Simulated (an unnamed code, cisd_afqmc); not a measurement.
System: OF, charge 0, doublet. OF (SMILES [O]F, doublet).
B3LYP-D3(BJ)/def2-TZVP minimum from the unnamed code:
```xyz
2

O      0.0000     0.0000    -0.7142
F      0.0000     0.0000     0.6348
```
Charge 0, spin multiplicity 2.

Atomisation energy term by term, kcal/mol (programs: unnamed code, cisd_afqmc). Open shells are spin-unrestricted; no spin-orbit coupling. Cores are frozen in correlated methods. Rows without X2C or -DK are non-relativistic. The Monte Carlo rows (phaseless AFQMC, CISD trial, step 0.005/hartree) carry one-sigma bars that omit the constraint's bias. Outlying blocks are dropped, and bars are widened where a walk drifts. Over all cases where full CI ran beside it in this data, AFQMC minus full CI had a median of +0.1 mEh and passed +0.4 mEh in a tenth of the cases. CBS(X,Y): correlation extrapolated as X^-3, Hartree-Fock from the larger set (Q,5: extrapolated as (X+1)exp(-9√X)). A bracket is a step between two methods taken in the basis named. 'core' is core correlation in cc-pwCVTZ, 'X2C' scalar relativity in cc-pVTZ-DK, both at CCSD(T).

| term | basis | kcal/mol |
|---|---|---|
| Hartree-Fock | CBS(cc-pVQZ,cc-pV5Z) | -15.35 |
| CCSD correlation | CBS(cc-pVQZ,cc-pV5Z) | 60.63 |
| (T) | CBS(cc-pVQZ,cc-pV5Z) | 6.80 |
| CCSDT(Q) - CCSD(T) | cc-pVTZ | 0.96 |
| CCSDTQ - CCSDT(Q) | cc-pVDZ | -0.15 |
| core correlation | cc-pwCVTZ | 0.09 |
| scalar relativity | X2C, cc-pVTZ-DK | -0.07 |
| minus zero-point energy | B3LYP-D3(BJ)/def2-TZVP, harmonic | -1.59 |
| sum: D0 |  | 51.3 |

The step beyond CCSD(T) by other levels: CCSDTQ in cc-pVDZ 1.08; AFQMC/CISD in cc-pVDZ 0.87 ± 0.26; CCSDT(Q) in cc-pVDZ 1.22; AFQMC/CISD in cc-pVTZ 0.47 ± 0.26 kcal/mol.
